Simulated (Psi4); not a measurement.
# AlNH2F (SMILES [NH2][Al][F]) at UB2PLYP/def2-TZVP (density fitting for correlation)

Aim: the vertical doublet–quartet gap of AlNH2F at UB2PLYP/def2-TZVP (density fitting for correlation), from 2 runs. 

Program for the calculation: Psi4 1.11.

2 further runs of the same task are left out: 2 set aside as unsound or not needed.

### 1 Starting point

The species is AlNH2F (5 atoms), meant as a doublet with charge 0. As SMILES, `[NH2][Al][F]`. The coordinates come from a PBE0-D4/def2-TZVP relaxation. This is one conformer, not always the lowest.

Bond lengths: N1–Al2 1.765 Å, Al2–F3 1.658 Å, N1–H4 1.007 Å, N1–H5 1.009 Å. Angles: N1–Al2–F3 117.4°, Al2–N1–H4 124.8°, Al2–N1–H5 124.2°, H4–N1–H5 111.0°.

### 2 The energy at UB2PLYP/def2-TZVP (density fitting for correlation)

Input file input.json:

```json
{
 "schema_name": "qcschema_input",
 "schema_version": 1,
 "molecule": {
  "schema_name": "qcschema_molecule",
  "schema_version": 2,
  "symbols": ["N", "Al", "F", "H", "H"],
  "geometry": [-0.72697764, 0.94297334, -0.49850975, 1.19430691, -0.53441455, 1.79429496, 2.32190649, -3.37656264, 1.11493841, -1.51990672, 2.6613013, -0.30745844, -1.17484273, 0.16742973, -2.18149984],
  "molecular_charge": 0,
  "molecular_multiplicity": 2,
  "fix_symmetry": "c1",
  "fix_com": true,
  "fix_orientation": true
 },
 "driver": "energy",
 "model": {
  "method": "b2plyp",
  "basis": "def2-TZVP"
 },
 "keywords": {
  "reference": "uks",
  "puream": true,
  "e_convergence": 1e-09,
  "d_convergence": 1e-08,
  "scf_type": "pk",
  "dft_radial_points": 99,
  "dft_spherical_points": 590,
  "num_frozen_docc": 7,
  "maxiter": 200
 }
}
```

Started as:

```bash
$ psi4 --qcschema input.json -n 1 --memory 1600MB
```

stdout:

```text
[...]
  Running in c1 symmetry.
[...]
  Nuclear repulsion =   91.986394517979079
[...]
  Multiplicity = 2
[...]
  Nalpha       = 16
  Nbeta        = 15
[...]
    Number of basis functions: 111
[...]
   @UKS iter   1:  -397.70425903092632   -5.88744e-01   7.85296e-03 ADIIS/DIIS
[...]
   @UKS iter  13:  -398.00014497858064   -5.91172e-12   4.25679e-09 DIIS
[...]
   @S^2 Observed:                7.515999277E-01
[...]
    Orbital Energies [Eh]
    ---------------------
    Alpha Occupied:
       1A    -57.063649     2A    -25.306987     3A    -14.812393
       4A     -4.459336     5A     -2.914518     6A     -2.914123
       7A     -2.910512     8A     -1.298809     9A     -0.953403
      10A     -0.557633    11A     -0.550810    12A     -0.498271
      13A     -0.487925    14A     -0.479067    15A     -0.330129
      16A     -0.261305
    Alpha Virtual:
      17A      0.012258    18A      0.058956    19A      0.067530
      20A      0.132430    21A      0.139154    22A      0.191919
      23A      0.223460    24A      0.231638    25A      0.243411
[...]
  @UKS Final Energy:  -398.00014497858064
   => Energetics <=
    Nuclear Repulsion Energy =             91.9863945179790790
    One-Electron Energy =                -736.0745267093501525
    Two-Electron Energy =                 263.7232488002683795
    DFT Exchange-Correlation Energy =     -17.6352615874779524
    Empirical Dispersion Energy =           0.0000000000000000
    VV10 Nonlocal Energy =                  0.0000000000000000
    Total Energy =                       -398.0001449785806358
[...]
 Multipole Moments:
 ------------------------------------------------------------------------------------
     Multipole            Electronic (a.u.)      Nuclear  (a.u.)        Total (a.u.)
 ------------------------------------------------------------------------------------
 L = 1.  Multiply by 2.5417464519 to convert [e a0] to [Debye]
 Dipole X            :        -29.0673473           28.6395553           -0.4277920
 Dipole Y            :         28.6918843          -27.9069085            0.7849758
 Dipole Z            :        -27.4246397           27.3817536           -0.0428861
 Magnitude           :                                                    0.8950041
[...]
```

The result, in JSON:

```text
{
 "driver": "energy",
 "model": {
  "method": "b2plyp",
  "basis": "def2-TZVP"
 },
 "success": true,
 "return_result": -398.1675080554469,
 "properties": {
  "calcinfo_nbasis": 111,
  "calcinfo_nmo": 111,
  "calcinfo_nalpha": 16,
  "calcinfo_nbeta": 15,
  "calcinfo_natom": 5,
  "nuclear_repulsion_energy": 91.98639451797908,
  "return_energy": -398.1675080554469,
  "scf_one_electron_energy": -736.0745267093502,
  "scf_two_electron_energy": 263.7232488002684,
  "scf_xc_energy": -17.635261587477952,
  "scf_dipole_moment": [-0.42779200940496054, 0.7849758365225306, -0.042886067617242674],
  "scf_total_energy": -398.00014497858064,
  "scf_iterations": 13
 }
}
```

Wall time 34 s (1 thread of Intel Xeon Platinum 8259CL at 2.50GHz (Skylake/Cascade Lake), shared host); peak memory 0.63 GiB.

### 3 The quartet

Input file alfh2n.inp:

```
memory 1600 mb

molecule {
  0 4
  N     -0.384700     0.499000    -0.263800
  Al     0.632000    -0.282800     0.949500
  F      1.228700    -1.786800     0.590000
  H     -0.804300     1.408300    -0.162700
  H     -0.621700     0.088600    -1.154400
  symmetry c1
  no_reorient
  no_com
}

set basis def2-TZVP
set reference uks
set puream true
set e_convergence 1e-09
set d_convergence 1e-08
set scf_type pk
set dft_radial_points 99
set dft_spherical_points 590
set num_frozen_docc 7
set maxiter 200

energy('b2plyp')
print_variables()
```

Started as:

```bash
$ psi4 -i alfh2n.inp -o alfh2n.out -n 1
```

alfh2n.out:

```text
[...]
  Running in c1 symmetry.
[...]
  Nuclear repulsion =   91.986394529846010
[...]
  Multiplicity = 4
[...]
  Nalpha       = 17
  Nbeta        = 14
[...]
    Number of basis functions: 111
[...]
   @UKS iter   1:  -397.67550632559306   -5.59992e-01   5.44616e-03 DIIS/ADIIS
[...]
   @UKS iter  12:  -397.81205378069677   -9.26548e-12   5.40449e-09 DIIS
[...]
   @S^2 Observed:                3.755732451E+00
[...]
    Orbital Energies [Eh]
    ---------------------
    Alpha Occupied:
       1A    -57.039617     2A    -25.281492     3A    -14.999020
       4A     -4.438664     5A     -2.894218     6A     -2.894160
       7A     -2.891311     8A     -1.275996     9A     -1.141618
      10A     -0.707856    11A     -0.643154    12A     -0.561870
      13A     -0.514501    14A     -0.470615    15A     -0.464526
      16A     -0.259158    17A     -0.124322
    Alpha Virtual:
      18A      0.007175    19A      0.060004    20A      0.072119
      21A      0.104892    22A      0.197580    23A      0.210369
      24A      0.210887    25A      0.243874    26A      0.248104
[...]
  @UKS Final Energy:  -397.81205378069677
   => Energetics <=
    Nuclear Repulsion Energy =             91.9863945298460095
    One-Electron Energy =                -734.9815842502213172
    Two-Electron Energy =                 262.7925677301348628
    DFT Exchange-Correlation Energy =     -17.6094317904563624
    Empirical Dispersion Energy =           0.0000000000000000
    VV10 Nonlocal Energy =                  0.0000000000000000
    Total Energy =                       -397.8120537806967718
[...]
 Multipole Moments:
 ------------------------------------------------------------------------------------
     Multipole            Electronic (a.u.)      Nuclear  (a.u.)        Total (a.u.)
 ------------------------------------------------------------------------------------
 L = 1.  Multiply by 2.5417464519 to convert [e a0] to [Debye]
 Dipole X            :        -30.2806771           28.6395553           -1.6411218
 Dipole Y            :         29.4088640          -27.9069085            1.5019555
 Dipole Z            :        -29.0940158           27.3817536           -1.7122621
 Magnitude           :                                                    2.8073106
[...]
```

Run time: 31 s. Hardware: 1 thread of Intel Xeon Platinum 8259CL at 2.50GHz (Skylake/Cascade Lake), shared host; peak memory 0.63 GiB.

### 4 Results

At UB2PLYP/def2-TZVP (density fitting for correlation), 7 core orbitals frozen:

| quantity | value |
| --- | --- |
| doublet: total energy | -398.16751 Eh |
| doublet: HOMO energy (SCF part's orbitals) (highest over α and β) | -7.11 eV |
| doublet: LUMO energy (SCF part's orbitals) (lowest over α and β) | -1.41 eV |
| doublet: ⟨S²⟩ | 0.752 |
| quartet: total energy | -397.96144 Eh |
| quartet: HOMO energy (SCF part's orbitals) (highest over α and β) | -3.38 eV |
| quartet: ⟨S²⟩ | 3.756 |
| vertical energy of the quartet above the doublet | 5.607 eV |

In words: At this shape the quartet lies 5.61 eV (541 kJ/mol) above the doublet.
